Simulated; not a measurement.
Born–Oppenheimer molecular dynamics of BH₃O (5 atoms, charge 0, multiplicity 1). It starts from a relaxed structure.

Method: RKS PBE/def2-TZVP.

| Quantity | Value |
| --- | --- |
| ensemble | NVT, Langevin thermostat |
| time step | 0.5 fs |
| steps asked | 150 |
| set temperature | 200 K |
| friction | 0.05 /fs |
| seed | 619551 |

First frame:

```xyz
5
Properties=species:S:1:pos:R:3
B -0.017 -0.023 0.003
O 0.004 -0.115 1.359
H -0.885 -0.177 1.748
H 1.052 0.057 -0.543
H -1.064 -0.023 -0.599
```

**Question.** What does the run give?

**Answer.** The run went to its last step.

| Item | Value |
| --- | --- |
| steps done | 150 |
| time covered | 75 fs |
| mean temperature over the second half | 195 K |
| spread of the potential energy over the second half | 3.7 meV per atom |
| mean potential energy of the second half above the start | 14.3 meV per atom |

A run of 0.075 ps of so small a system gives no equilibrium averages.

**Question.** What happens to the structure?

**Answer.** The same pairs are bonded in the first frame and the last. Pairs count as bonded within 1.25 times the sum of covalent radii (0.12 Å more for H–H). This is one draw of velocities; another would differ in detail.

**Question.** How do temperature and energy run in time?

**Answer.** 
```tsv
time (fs)	T (K)	potential energy less start (eV)
0	160	0.000
3.5	84	0.071
7	125	0.074
10.5	75	0.047
14	166	0.018
17.5	170	0.030
21	159	0.070
24.5	158	0.037
28	273	0.010
31.5	159	0.078
35	115	0.095
38.5	210	0.074
42	239	0.054
45.5	161	0.064
49	183	0.045
52.5	158	0.054
56	222	0.080
59.5	253	0.092
63	205	0.109
66.5	238	0.095
70	118	0.064
73.5	191	0.065
```

Time of the run: 2.4 min on 1 thread of Arm Neoverse V1 (shared host), peak memory 0.099 GiB.
